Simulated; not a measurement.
Pulling on the O1–H2 bond in OH (multiplicity 2 held). Energies count from the point at 0.977 Å.


U- levels take the lowest unrestricted solution at each point, which mixes spins at long bonds. Active spaces are followed from rest. Levels need not reach the same state.

Frozen-core correlation.

The values were computed with an electronic-structure code.

U-PBE/cc-pVTZ gives 108.25 kcal/mol for the energy at R = 3.907 Å.

Question: How do the other levels lie against it? Give each less PBE: U-r2SCAN/cc-pVTZ, U-wB97X-V/cc-pVTZ, U-MP2/cc-pVTZ, U-CCSD(T)/cc-pVTZ, SC-NEVPT2 on CASSCF(7,5)/cc-pVTZ, FIC-MRCISD+Q on CASSCF(7,5)/cc-pVTZ.

Answer: U-r2SCAN/cc-pVTZ -0.97; U-wB97X-V/cc-pVTZ -2.48; U-MP2/cc-pVTZ -5.31; U-CCSD(T)/cc-pVTZ -5.43; SC-NEVPT2 on CASSCF(7,5)/cc-pVTZ -4.85; FIC-MRCISD+Q on CASSCF(7,5)/cc-pVTZ -5.95 kcal/mol. 0 of 6 lie above PBE; the widest gap is to FIC-MRCISD+Q on CASSCF(7,5)/cc-pVTZ.

Doubts at one or more of the structures used: a spin-contaminated determinant (U-PBE/cc-pVTZ, U-r2SCAN/cc-pVTZ, U-wB97X-V/cc-pVTZ, U-MP2/cc-pVTZ, U-CCSD(T)/cc-pVTZ).
